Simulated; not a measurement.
**How the smallest direct gap on the k points sampled of SnSe (Pnma, No. 62) moves with the method**

No measured value is used here.

```csv
level (code),value (eV),cell (Å³/atom)
LDA,0.44,25.13
PBE,0.91,28.30
PBEsol,…,25.87
PBE-D3(BJ),0.54,26.24
r²SCAN,…,28.28
r²SCAN+rVV10,1.15,27.18
HSE06,0.92,25.88
PBE0,1.46,25.88
r²SCAN0,…,25.88
G0W0@PBEsol,1.21,26.41
```

Some entries are withheld; supply them.


- PBEsol, value (eV): 0.47
- r²SCAN, value (eV): 1.40
- r²SCAN0, value (eV): 1.69

At these levels the smallest gap is indirect and lower: LDA 0.33, PBE 0.62, PBEsol 0.36, PBE-D3(BJ) 0.43, r²SCAN 1.01, r²SCAN+rVV10 0.86, HSE06 0.84, PBE0 1.39, r²SCAN0 1.60, G0W0@PBEsol 0.92 eV. Computed values are for a static lattice. Spin–orbit coupling is included only where a level's name says +SOC; with heavier elements it mostly lowers gaps and can invert bands.  LDA: LDA has no dispersion term either, though it tends to give short spacings of layers, chains or molecules. PBE, r²SCAN: for a layered or molecular solid the relaxed cell lies over 5 % above the published volume, where the minimum can be shallow. PBE, PBEsol, r²SCAN, HSE06, PBE0, r²SCAN0: the cell comes from a level without a dispersion term, which matters for the spacing of layers, chains or molecules. G0W0@PBEsol: filled d or f shells below the valence bands can shift G0W0 gaps through exchange with them, which wasn't tested here. Values are at the level's own relaxed cell; HSE06 at the PBEsol cell; PBE0 at the PBEsol cell; r²SCAN0 at the PBEsol cell; G0W0@PBEsol at the measured cell. Cutoffs and k meshes differ between the levels. The program's density-functional and Hartree–Fock values are scalar-relativistic unless marked +SOC, with PAW data made under PBE.
